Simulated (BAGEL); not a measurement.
**HF/cc-pVTZ (density fitting with qzvpp-jkfit) run of BH2F (SMILES BF)**

What is the energy change on altering one bond length of BH2F at HF/cc-pVTZ (density fitting with qzvpp-jkfit)? 

The calculation is run with BAGEL 1.2.2.

3 further runs of the same task are left out: 2 that didn't finish, 1 set aside as unsound or not needed. Runs told in other sessions of the task aren't counted.

### 1 The molecule

The species is BH2F (4 atoms), meant as a singlet with charge 0. SMILES: `BF`. The coordinates come from a PBE0-D4/def2-TZVP relaxation.

Bond lengths: B1–F2 1.317 Å, B1–H3 1.197 Å, B1–H4 1.198 Å. Angles: F2–B1–H3 117.8°, F2–B1–H4 117.8°, H3–B1–H4 124.4°.

### 2 A single-point energy at HF/cc-pVTZ (density fitting with qzvpp-jkfit)

input.json reads:

```json
{ "bagel": [

{
  "title": "molecule",
  "basis": "cc-pvtz.json",
  "df_basis": "qzvpp-jkfit",
  "angstrom": true,
  "geometry": [
    { "atom": "B", "xyz": [   -0.027300,   -0.004000,   -0.030800 ] },
    { "atom": "F", "xyz": [    1.061200,   -0.296700,    0.649900 ] },
    { "atom": "H", "xyz": [   -1.012500,   -0.649100,    0.186200 ] },
    { "atom": "H", "xyz": [    0.034200,    0.889600,   -0.825600 ] }
  ]
},
{
  "title": "hf"
},
{
  "title": "print",
  "file": "orbitals.molden",
  "orbitals": true
}

]}
```

The basis set cc-pVTZ is read from a file made from the Basis Set Exchange's data (not shown).

Launch:

```bash
$ BAGEL_NUM_THREADS=1 BAGEL input.json > input.out
```

The log of the run:

```text
* using 1 threads per process

  ===============================================================
  ===============================================================

  *** Geometry ***

  { "atom" : "B", "xyz" : [     -0.051590,     -0.007559,     -0.058204 ] },
  { "atom" : "F", "xyz" : [      2.005377,     -0.560682,      1.228133 ] },
  { "atom" : "H", "xyz" : [     -1.913348,     -1.226621,      0.351867 ] },
  { "atom" : "H", "xyz" : [      0.064629,      1.681100,     -1.560158 ] },

  Number of auxiliary basis functions:      188

  Since a DF basis is specified, we compute 2- and 3-index integrals:
    o Being stored without compression. Storage requirement is 0.012 GB

  Number of basis functions:       88
  Number of electrons      :       16

    * METHOD: MOLECULE                             0.09

  *** RHF ***

  === Nuclear Repulsion ===
    27.1757584682

      * DIIS with orbital gradients will be used.

  === RHF iteration (cc-pvtz.json) ===
      0       -125.23187971          0.02030258           0.02
      1       -125.31574154          0.01433388           0.02
      2       -125.37265188          0.00159132           0.02
      3       -125.37339713          0.00015706           0.02
      4       -125.37340572          0.00002840           0.02
      5       -125.37340605          0.00000647           0.02
      6       -125.37340608          0.00000150           0.02
      7       -125.37340608          0.00000049           0.02
      8       -125.37340608          0.00000010           0.02
      9       -125.37340608          0.00000003           0.02
     10       -125.37340608          0.00000001           0.02
    * SCF iteration converged.

    * Permanent dipole moment:
           (    0.321008,    -0.086246,     0.200658) a.u.

    * METHOD: HF                                   0.35

    * METHOD: PRINT                                0.03

  ===============================================================
```

Run time: 0.83 s. Hardware: 1 thread of Intel Xeon Platinum 8259CL at 2.50GHz (Skylake/Cascade Lake), shared host; peak memory 0.08 GiB.

### 3 The distorted shape, same level

input.json reads:

```json
{ "bagel" : [

{
  "title" : "molecule",
  "basis" : "cc-pvtz.json",
  "df_basis" : "qzvpp-jkfit",
  "angstrom" : "true",
  "geometry" : [
    { "atom" : "B", "xyz" : [    0.120516,    0.092789,   -0.063358 ] },
    { "atom" : "F", "xyz" : [    1.209016,   -0.199911,    0.617342 ] },
    { "atom" : "H", "xyz" : [   -1.012500,   -0.649100,    0.186200 ] },
    { "atom" : "H", "xyz" : [    0.182016,    0.986389,   -0.858158 ] }
  ]
},
{
  "title" : "hf"
},
{
  "title" : "print",
  "file" : "orbitals.molden",
  "orbitals" : "true"
}

]}
```

The basis set cc-pVTZ is read from a file made from the Basis Set Exchange's data (not shown).

Launch:

```bash
$ BAGEL_NUM_THREADS=1 BAGEL input.json > input.out
```

The log of the run:

```text
* using 1 threads per process

  ===============================================================
  ===============================================================

  *** Geometry ***

  { "atom" : "B", "xyz" : [      0.227742,      0.175346,     -0.119729 ] },
  { "atom" : "F", "xyz" : [      2.284709,     -0.377777,      1.166607 ] },
  { "atom" : "H", "xyz" : [     -1.913348,     -1.226621,      0.351867 ] },
  { "atom" : "H", "xyz" : [      0.343960,      1.864005,     -1.621684 ] },

  Number of auxiliary basis functions:      188

  Since a DF basis is specified, we compute 2- and 3-index integrals:
    o Being stored without compression. Storage requirement is 0.012 GB

  Number of basis functions:       88
  Number of electrons      :       16

    * METHOD: MOLECULE                             0.10

  *** RHF ***

  === Nuclear Repulsion ===
    26.7230880417

      * DIIS with orbital gradients will be used.

  === RHF iteration (cc-pvtz.json) ===
      0       -125.21496932          0.02038255           0.02
      1       -125.30068708          0.01451716           0.02
      2       -125.36007315          0.00159897           0.02
      3       -125.36091572          0.00016965           0.02
      4       -125.36092709          0.00003048           0.02
      5       -125.36092753          0.00000704           0.02
      6       -125.36092756          0.00000161           0.02
      7       -125.36092756          0.00000051           0.02
      8       -125.36092756          0.00000010           0.02
      9       -125.36092756          0.00000003           0.02
     10       -125.36092756          0.00000001           0.01
    * SCF iteration converged.

    * Permanent dipole moment:
           (    0.222016,    -0.149624,     0.221145) a.u.

    * METHOD: HF                                   0.38

    * METHOD: PRINT                                0.02

  ===============================================================
```

Wall time 0.83 s (1 thread of Intel Xeon Platinum 8259CL at 2.50GHz (Skylake/Cascade Lake), shared host); peak memory 0.14 GiB.

### 4 Outcome

At HF/cc-pVTZ (density fitting with qzvpp-jkfit):

| quantity | value |
| --- | --- |
| first shape: total energy | -125.37341 Eh |
| first shape: dipole moment | 0.99 D |
| first shape: HOMO energy | -13.26 eV |
| first shape: LUMO energy | 2.38 eV |
| first shape: HOMO–LUMO gap | 15.64 eV |
| distorted shape: total energy | -125.36093 Eh |
| distorted shape: dipole moment | 0.88 D |
| distorted shape: HOMO energy | -12.75 eV |
| distorted shape: LUMO energy | 2.30 eV |
| distorted shape: HOMO–LUMO gap | 15.05 eV |
| energy change with the B1–H3 bond stretched from 1.197 to 1.377 Å | 0.340 eV |

With the B1–H3 bond stretched from 1.197 to 1.377 Å the energy rises by 0.34 eV (7.8 kcal/mol). The first shape isn't relaxed at this level, so the change isn't measured from a minimum.
